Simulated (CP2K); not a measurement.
# CH3O2S− (SMILES [CH2-][SH](=O)=O): GFN2-xTB

What is the energy change on altering one bond length of CH3O2S− at GFN2-xTB? 

Program for the calculation: CP2K 2026.2.

2 further runs of the same task are left out: 1 that didn't finish, 1 set aside as unsound or not needed.

### 1 The molecule

CH3O2S−: 7 atoms, total charge -1, spin state singlet. SMILES: `[CH2-][SH](=O)=O`. Geometry: relaxed at GFN2-xTB. This is one conformer, not always the lowest.

Bond lengths: C1–S2 1.704 Å, S2–O3 1.467 Å, S2–O4 1.469 Å, C1–H5 1.087 Å, C1–H6 1.088 Å, S2–H7 1.461 Å. Angles: C1–S2–O3 115.9°, C1–S2–O4 116.9°, O3–S2–O4 116.6°, C1–S2–H7 102.4°, O3–S2–H7 100.4°, O4–S2–H7 100.1°, S2–C1–H5 106.9°, S2–C1–H6 106.9°, H5–C1–H6 110.3°.

### 2 Energy and forces at GFN2-xTB

run.inp

```
&GLOBAL
   PROJECT_NAME run
   RUN_TYPE ENERGY_FORCE
   PRINT_LEVEL MEDIUM
&END GLOBAL

&FORCE_EVAL
   METHOD QS
   &DFT
      CHARGE -1
      ! Quickstep
      &QS
         METHOD XTB
         EPS_DEFAULT 1.0E-10
         &XTB
            GFN_TYPE TBLITE
            &TBLITE
               METHOD GFN2
            &END TBLITE
            CHECK_ATOMIC_CHARGES F
         &END XTB
      &END QS
      &POISSON
         PERIODIC NONE
         POISSON_SOLVER ANALYTIC
      &END POISSON
      &SCF
         SCF_GUESS ATOMIC
         EPS_SCF 1.0E-07
         MAX_SCF 150
         ADDED_MOS 2
         &DIAGONALIZATION
            ALGORITHM STANDARD
         &END DIAGONALIZATION
         &MIXING
            METHOD DIRECT_P_MIXING
            ALPHA 0.4
         &END MIXING
         &SMEAR ON
            METHOD FERMI_DIRAC
            ELECTRONIC_TEMPERATURE [K] 300
         &END SMEAR
      &END SCF
      ! extra output
      &PRINT
         &MOMENTS
            PERIODIC F
            REFERENCE COM
            MAX_MOMENT 1
         &END MOMENTS
         &MO ON
            ENERGIES T
            OCCUPATION_NUMBERS T
            NDIGITS 6
            &EACH
               QS_SCF 0
            &END EACH
            ADD_LAST NUMERIC
         &END MO
         &HIRSHFELD OFF
         &END HIRSHFELD
      &END PRINT
   &END DFT
   &SUBSYS
      &CELL
         ABC 12.6 12.5 12.6
         PERIODIC NONE
      &END CELL
      &COORD
         C     -0.346750     1.029390    -0.259990
         S      0.249720    -0.499120     0.200810
         O      1.198800    -1.122900    -0.728230
         O     -0.686800    -1.399610     0.886000
         H     -0.137750     1.143770    -1.320870
         H     -1.420590     1.015950    -0.086170
         H      1.143370    -0.167480     1.308450
      &END COORD
      &TOPOLOGY
         &CENTER_COORDINATES
         &END CENTER_COORDINATES
      &END TOPOLOGY
   &END SUBSYS
   ! extra output
   &PRINT
      &FORCES ON
      &END FORCES
   &END PRINT
&END FORCE_EVAL
```

Run with:

```bash
OMP_NUM_THREADS=1 cp2k.psmp -i run.inp > run.out 2>&1
```

Standard output, cut to the lines that bear on the results:

```text
CP2K| version string:                                       CP2K version 2026.2
[...]
 GLOBAL| Method name                                                        CP2K
[...]
 GLOBAL| Run type                                                   ENERGY_FORCE
[...]
                             - Atoms:                                          7
[...]
                             - Spherical basis functions:                     24
[...]
 Number of electrons:                                                         26
[...]
  *** SCF run converged in    15 steps ***
[...]
  Fermi energy:                                                 0.02679293441000
[...]
 TB_DIPOLE| Moment [Debye]          0.26946924       1.05636898       0.45538080
 TB_DIPOLE| Derivative [a.u.]       0.00000000       0.00000000       0.00000000
[...]
 ENERGY| Total FORCE_EVAL ( QS ) energy [hartree]            -15.169629638210623
 FORCES| Atomic forces [hartree/bohr]
 FORCES|   Atom     x               y               z               |f|
 FORCES|      1 -2.93233738E-05  1.19337235E-05  1.15184974E-04   1.19456486E-04
 FORCES|      2  7.80685353E-05  2.71984239E-04 -6.67045897E-05   2.90722591E-04
 FORCES|      3 -1.37509105E-04 -8.62638990E-05  1.52382965E-04   2.22644969E-04
 FORCES|      4  1.01995807E-04 -1.44912291E-04  6.26784706E-06   1.77318930E-04
 FORCES|      5  1.19821528E-04  4.16295762E-05 -1.61388441E-04   2.05271647E-04
 FORCES|      6 -1.09011116E-04 -1.03628599E-05  2.27111615E-05   1.11832952E-04
 FORCES|      7 -2.40422756E-05 -8.40084884E-05 -6.84539164E-05   1.11001783E-04
 FORCES| Sum     2.58412812E-16 -4.55364912E-17  1.04354459E-17
 FORCES| Total atomic force                                       2.62601698E-16
[...]
```

Run time: 0.55 s. Hardware: 1 thread of Arm Neoverse N1, shared host; peak memory 0.14 GiB.

### 3 The distorted shape

qs.inp

```
&GLOBAL
 PROJECT_NAME qs
 RUN_TYPE ENERGY_FORCE
 PRINT_LEVEL MEDIUM
&END

&FORCE_EVAL
 METHOD Quickstep
 &DFT
  CHARGE -1
  &QS
   METHOD XTB
   EPS_DEFAULT 1.0E-10
   &XTB
    GFN_TYPE TBLITE
    &TBLITE
     METHOD GFN2
    &END
    CHECK_ATOMIC_CHARGES F
   &END
  &END
  &POISSON
   PERIODIC NONE
   POISSON_SOLVER ANALYTIC
  &END
  # SCF settings
  &SCF
   SCF_GUESS ATOMIC
   EPS_SCF 1.0E-07
   MAX_SCF 150
   ADDED_MOS 2
   &DIAGONALIZATION
    ALGORITHM STANDARD
   &END
   &MIXING
    METHOD DIRECT_P_MIXING
    ALPHA 0.4
   &END
   &SMEAR ON
    METHOD FERMI_DIRAC
    ELECTRONIC_TEMPERATURE [K] 300
   &END
  &END
  &PRINT
   &MOMENTS
    PERIODIC F
    REFERENCE COM
    MAX_MOMENT 1
   &END
   &MO ON
    ENERGIES T
    OCCUPATION_NUMBERS T
    NDIGITS 6
    &EACH
     QS_SCF 0
    &END
    ADD_LAST NUMERIC
   &END
   &HIRSHFELD OFF
   &END
  &END
 &END
 &SUBSYS
  &CELL
   ABC 13.2 14.1 13.1
   PERIODIC NONE
  &END
  &COORD
   C     -0.943222     2.557906    -0.720792
   S      0.249720    -0.499120     0.200810
   O      1.198800    -1.122900    -0.728230
   O     -0.686800    -1.399610     0.886000
   H     -0.734222     2.672286    -1.781672
   H     -2.017062     2.544466    -0.546972
   H      1.143370    -0.167480     1.308450
  &END
  &TOPOLOGY
   &CENTER_COORDINATES
   &END
  &END
 &END
 &PRINT
  &FORCES ON
  &END
 &END
&END
```

Run with:

```bash
OMP_NUM_THREADS=1 cp2k.psmp -i qs.inp -o qs.out
```

Standard output, cut to the lines that bear on the results:

```text
CP2K| version string:                                       CP2K version 2026.2
[...]
 GLOBAL| Method name                                                        CP2K
[...]
 GLOBAL| Run type                                                   ENERGY_FORCE
[...]
                             - Atoms:                                          7
[...]
                             - Spherical basis functions:                     24
[...]
 Number of electrons:                                                         26
[...]
  *** SCF run converged in    25 steps ***
[...]
  Fermi energy:                                                -0.17251298393478
[...]
 TB_DIPOLE| Moment [Debye]          0.14354174       1.48721138       0.41617486
 TB_DIPOLE| Derivative [a.u.]       0.00000000       0.00000000       0.00000000
[...]
 ENERGY| Total FORCE_EVAL ( QS ) energy [hartree]            -15.067886736413149
 FORCES| Atomic forces [hartree/bohr]
 FORCES|   Atom     x               y               z               |f|
 FORCES|      1  1.77253851E-02  7.18131113E-04  1.88932245E-02   2.59163833E-02
 FORCES|      2 -1.40215568E-02  3.28442700E-02 -9.36666118E-03   3.69199738E-02
 FORCES|      3  8.82277656E-03 -1.38353347E-02 -8.86790595E-03   1.86520141E-02
 FORCES|      4 -7.29065378E-03 -1.56625017E-02  4.54608055E-03   1.78643343E-02
 FORCES|      5 -4.43875314E-03 -2.90338249E-03 -1.08486301E-02   1.20757996E-02
 FORCES|      6 -1.00653317E-02 -3.51558207E-03 -5.23931969E-03   1.18794230E-02
 FORCES|      7  9.26813379E-03  2.35439995E-03  1.08832119E-02   1.44874361E-02
 FORCES| Sum    -1.47451495E-16  7.97972799E-17  3.81639165E-17
 FORCES| Total atomic force                                       1.71947765E-16
[...]
```

Run time: 0.48 s. Hardware: 1 thread of Arm Neoverse N1, shared host; peak memory 0.14 GiB.

### 4 Outcome

At GFN2-xTB:

| quantity | value |
| --- | --- |
| first shape: total energy | -15.16963 Eh |
| first shape: HOMO energy | -3.82 eV |
| first shape: LUMO energy | 1.63 eV |
| first shape: HOMO–LUMO gap | 5.45 eV |
| first shape: largest force on an atom | 0.015 eV/Å |
| distorted shape: total energy | -15.06789 Eh |
| distorted shape: HOMO energy | -4.91 eV |
| distorted shape: LUMO energy | -4.48 eV |
| distorted shape: HOMO–LUMO gap | 0.43 eV |
| distorted shape: largest force on an atom | 1.899 eV/Å |
| energy change with the C1–S2 bond stretched from 1.704 to 3.408 Å | 2.769 eV |

With the C1–S2 bond stretched from 1.704 to 3.408 Å the energy rises by 2.77 eV (64 kcal/mol).
